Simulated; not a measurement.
Two isomers of C3H4O2: A = `O=CCC=O`, B = `OC#CCO`.

Program: an electronic-structure code. Geometries: PBE0-D4/def2-TZVP. ΔE: electronic, gas phase. CCSD(T)/CBS adds triple-zeta CCSD(T) − MP2 to the extrapolated MP2 energy (def2 sets, frozen cores). DFT in def2-TZVPP. Each species was taken in one conformer, which may not be the lowest.

Question: Which is lower in electronic energy at CCSD(T)/CBS, and by how much? (Estimate.)

Answer: Computed: A, by 39.0 kcal/mol.

Question: Give E(B) − E(A) in kcal/mol with LDA (SPW92), HF/def2-TZVPP, CCSD/def2-TZVPP, MP2/def2-TZVPP, CCSD(T)/def2-SVP, B2PLYP, BLYP-D4. (Estimate.)

Answer: the program gave: LDA (SPW92) 35.5, HF/def2-TZVPP 43.2, CCSD/def2-TZVPP 40.4, MP2/def2-TZVPP 38.3, CCSD(T)/def2-SVP 47.1, B2PLYP 40.4, BLYP-D4 42.7. None reverses the order clearly.

Question: Does the order hold for the free energy at 298.15 K (harmonic terms from PBE0-D4)? (Estimate.)

Answer: Computed: Yes: G(B) − G(A) = +40.0 kcal/mol, for one conformer each. Modes under 60 cm⁻¹, often nearly free rotors, make the harmonic entropy too high.

Largest T1 diagnostic: 0.016.

From BLYP to BHLYP (50 % exact exchange), in def2-TZVPP and without D4, E(B) − E(A) moves by −1.6 kcal/mol. Leaving LDA and LC-ωPBE aside and taking each functional with its dispersion term where it has one, the values, not all of them listed here, spread over 4.5 kcal/mol, from PBE-QIDH to revPBE-D4. LDA lies −5.3 kcal/mol from PBE without D4.

Wall times of runs on species here (9 atoms): BLYP-D4/def2-TZVPP single point (2 runs), 2.4 to 3.1 s each; PBE-D4/def2-TZVPP single point (2 runs), 2.9 to 3.9 s each; CCSD(T)/def2-SVP single point (2 runs), 5.5 to 8.5 s each; PBE0-D4/def2-TZVP vibrational analysis (2 runs), 2.1 to 5.7 min each. They ran on 2 threads of Arm Neoverse V1 (where recorded). Some hosts were shared, and the program was a development build.
